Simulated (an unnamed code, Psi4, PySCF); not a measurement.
Molecule: BNH₂Cl₂, charge 0, multiplicity 1. SMILES: NB(Cl)Cl
Coordinates optimised at B3LYP-D3(BJ)/def2-TZVP (unnamed code):
```
B
N 1 1.3854
H 2 1.0060 1 122.41
H 2 1.0060 3 115.18 1 180.00
Cl 1 1.7704 2 120.26 3 180.00
Cl 1 1.7704 2 120.26 3 0.00
```
Charge 0, spin multiplicity 1.

wB97X-D/6-31G* beside other levels, property by property. Conventions: open shells spin-unrestricted; spin-orbit terms left out; non-relativistic; atomisation electronic, to ground-state atoms; valence correlation only; each state is the SCF solution reached for its charge and spin; dispersion terms only where a functional's name holds one; six Cartesian d functions in 6-31G* and its kin unless marked 5d. CBS(X,Y): correlation extrapolated as X^-3; Hartree-Fock from the larger set (for Q and 5 zeta extrapolated as (X+1)exp(-9√X)). Ab initio and DFT rows: single points at B3LYP-D3(BJ) geometries (unnamed code), with unscaled harmonic terms from B3LYP/6-31G* (unnamed code) at its own minima, enthalpies of formation by atomisation with measured atoms. Sets without +, aug- or the D of def2-TZVPD hold no diffuse functions, which anions need. Levels can end on unlike triplets.

Coupled cluster (unnamed code) is a level with limits of its own, used here on species with T1 under 0.025 (0.045 for open shells) and stable references: (a) CCSD(T)/CBS(aug-cc-pV(T+d)Z,aug-cc-pV(Q+d)Z); (b) CCSD(T)/CBS(cc-pV(T+d)Z,cc-pV(Q+d)Z); (c) CCSD(T)/CBS(cc-pV(Q+d)Z,cc-pV(5+d)Z).

```json
[
 {"property": "deprotonation enthalpy (H-N bond) at 298 K, to [NH-]B(Cl)Cl + H+ (kcal/mol)", "wB97X-D/6-31G* (Psi4)": "364.3", "PBE/6-31G* (unnamed code)": "360.8", "B3LYP/STO-3G (unnamed code)": "418.9", "M06-2X/6-31G* (5d) (PySCF)": "360.2", "to compare with": "356.4 coupled cluster (a)"},
 {"property": "enthalpy of formation at 298 K (kcal/mol)", "wB97X-D/6-31G* (Psi4)": "-93.3", "PBE/6-31G* (unnamed code)": "-108.0", "B3LYP/STO-3G (unnamed code)": "-154.4", "M06-2X/6-31G* (5d) (PySCF)": "-95.8", "to compare with": "-97.5 coupled cluster (c)"},
 {"property": "H-N bond dissociation enthalpy at 298 K, to [NH]B(Cl)Cl + H atom (kcal/mol)", "wB97X-D/6-31G* (Psi4)": "116.1", "PBE/6-31G* (unnamed code)": "111.9", "B3LYP/STO-3G (unnamed code)": "134.5", "M06-2X/6-31G* (5d) (PySCF)": "117.4", "to compare with": "119.7 coupled cluster (c)"},
 {"property": "atomisation energy (kcal/mol)", "wB97X-D/6-31G* (Psi4)": "521.7", "PBE/6-31G* (unnamed code)": "536.4", "B3LYP/STO-3G (unnamed code)": "582.8", "M06-2X/6-31G* (5d) (PySCF)": "524.2", "to compare with": "525.9 coupled cluster (c)"},
 {"property": "vertical triplet-singlet gap, E(triplet) - E(singlet) (eV)", "wB97X-D/6-31G* (Psi4)": "7.81", "PBE/6-31G* (unnamed code)": "6.09", "B3LYP/STO-3G (unnamed code)": "6.88", "M06-2X/6-31G* (5d) (PySCF)": "6.79", "to compare with": "6.75 coupled cluster (a)"},
 {"property": "B-N bond dissociation enthalpy at 298 K, to Cl[B]Cl + [NH2] (NH2) (kcal/mol)", "wB97X-D/6-31G* (Psi4)": "136.1", "PBE/6-31G* (unnamed code)": "134.1", "B3LYP/STO-3G (unnamed code)": "155.2", "M06-2X/6-31G* (5d) (PySCF)": "138.8", "to compare with": "135.9 coupled cluster (b)"},
 {"property": "vertical ionisation energy to the doublet (eV)", "wB97X-D/6-31G* (Psi4)": "11.34", "PBE/6-31G* (unnamed code)": "10.30", "B3LYP/STO-3G (unnamed code)": "9.47", "M06-2X/6-31G* (5d) (PySCF)": "11.08", "to compare with": "11.20 coupled cluster (a)"}
]
```

As the rows show:
- deprotonation enthalpy (H-N bond) at 298 K, to [NH-]B(Cl)Cl + H+: wB97X-D/6-31G* lies 7.9 kcal/mol above coupled cluster.
- enthalpy of formation at 298 K: wB97X-D/6-31G* lies 4.2 kcal/mol above coupled cluster.
- H-N bond dissociation enthalpy at 298 K, to [NH]B(Cl)Cl + H atom: wB97X-D/6-31G* lies 3.6 kcal/mol below coupled cluster.
- atomisation energy: wB97X-D/6-31G* lies 4.2 kcal/mol below coupled cluster.
- vertical triplet-singlet gap, E(triplet) - E(singlet): wB97X-D/6-31G* lies 1.06 eV above coupled cluster. M06-2X in nearly the same basis lies close to coupled cluster, so the wB97X-D run most likely ended on a higher triplet, and this difference should not be read as the functional's own.
- B-N bond dissociation enthalpy at 298 K, to Cl[B]Cl + [NH2] (NH2): wB97X-D/6-31G* lies 0.2 kcal/mol above coupled cluster.
- vertical ionisation energy to the doublet: wB97X-D/6-31G* lies 0.14 eV above coupled cluster.

The properties are those with a value to compare with, at most eight drawn at random. No case is left out for the size of its miss. Left out are saddle points of the reference geometry, anions that the best level run finds unbound, excited spin states, species near biochemistry, 298 K rows of species without real B3LYP wavenumbers, cases with under five habitual levels, runs that failed or that the program found above a lower state of the same kind, table entries that another table contradicts, and a share of species set aside by lot.
